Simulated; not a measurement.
Molecule: sulfur dioxide, SO₂ (charge 0, singlet). 
Structure (B3LYP-D3(BJ)/def2-TZVP minimum search):
SMILES: O=[S+][O-]
```xyz
3

S      0.0030    -0.0061     0.3657
O      0.0167     1.2445    -0.3451
O     -0.0228    -1.2322    -0.3863
```
Charge 0, spin multiplicity 1.

Quantity: vertical electron affinity (to the doublet state of charge -1; a negative value means that the extra electron is unbound and the number depends on the basis; each state is the SCF solution reached for its spin; for the singlet the Hartree-Fock reference is unstable and T1 is 0.021), in eV. Cores are frozen in the correlated levels unless marked. UHF or UKS for open shells. Spin-orbit coupling is left out. Non-relativistic. Anions need diffuse functions: aug- sets have them; def2-D sets add few. CBS(X,Y): correlation extrapolated as X^-3; Hartree-Fock from the larger set. [CCSD(T)-MP2]/basis is that difference in the basis named.

```json
[
 {"level": "HF/aug-cc-pV(T+d)Z", "program": "unnamed code", "vertical electron affinity (eV)": "0.89", "minus last row": "0.05"},
 {"level": "wB97X/def2-TZVPD", "program": "unnamed code", "vertical electron affinity (eV)": "1.03", "minus last row": "0.19"},
 {"level": "B2PLYP/def2-TZVPD", "program": "unnamed code", "vertical electron affinity (eV)": "0.81", "minus last row": "-0.03"},
 {"level": "CCSD(T)/aug-cc-pV(D+d)Z", "program": "unnamed code", "vertical electron affinity (eV)": "0.57", "minus last row": "-0.27"},
 {"level": "CCSD(T)/aug-cc-pV(T+d)Z", "program": "unnamed code", "vertical electron affinity (eV)": "0.75", "minus last row": "-0.09"},
 {"level": "RI-MP2/CBS(aug-cc-pV(T+d)Z,aug-cc-pV(Q+d)Z)+[CCSD(T)-MP2]/aug-cc-pV(D+d)Z", "program": "unnamed code", "vertical electron affinity (eV)": "0.82", "minus last row": "-0.02"},
 {"level": "RI-MP2/CBS(aug-cc-pV(T+d)Z,aug-cc-pV(Q+d)Z)+[CCSD(T)-MP2]/aug-cc-pV(T+d)Z", "program": "unnamed code", "vertical electron affinity (eV)": "0.84", "minus last row": "0.00"}
]
```
